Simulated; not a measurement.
Basis-set extrapolation for C3H7NS, SMILES `C/N=C(\C)S` (PBE0-D4/def2-TZVP geometry, frozen core, the Gaussian-basis code of the program). Multiplicity 1, RHF reference.

```csv
,def2-TZVPP,def2-QZVPP
HF,-569.714827,-569.734087
MP2 correlation,-0.892014,-0.953904
CCSD(T) correlation,-0.980892,not run
```

Energies in hartree. Use E(X) = E(∞) + A·exp(−7.88·√X) for Hartree–Fock and E(X) = E(∞) + B·X^(−2.97) for correlation, with X = 3 and 4, and add CCSD(T) minus MP2 of the smaller set to the MP2 limit.

Question: What is the CCSD(T) energy at the basis-set limit?

Answer: HF limit: -569.734087 + (-0.019260) × 0.13774 = -569.73674. MP2 limit: -0.953904 + (-0.061890) × 0.74074 = -0.99975. Higher-order term: -0.980892 − (-0.892014) = -0.08888. Total: -570.82537 hartree, 340.4 kJ/mol below CCSD(T)/def2-TZVPP.

Wall-clock times of runs on this molecule (12 atoms): PBE0-D4/def2-TZVPP single point, 3.1 s; CCSD(T)/def2-TZVPP single point, 3 min. They ran on 4 threads of Arm Neoverse V1. The hosts were shared, so the times are rough. The program was a development build.
